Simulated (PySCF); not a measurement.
Al, charge +1, singlet.

Here is a job for PySCF.
```python
from pyscf import gto, scf, dft

mol = gto.Mole()
mol.atom = '''
    Al    0.000000    0.000000    0.000000
'''
mol.basis = 'aug-cc-pvdz'
mol.charge = 1
mol.spin = 0
mol.verbose = 4
mol.build()

mf = dft.UKS(mol)
mf.xc = 'tpss'
mf.kernel()
```

Q: What does this run give for the HOMO energy, total energy, number of basis functions, HOMO-LUMO gap?

A: 
* **HOMO energy**: -14.87 eV
* **total energy**: -242.150589 Ha
* **number of basis functions**: 27
* **HOMO-LUMO gap**: 5.83 eV
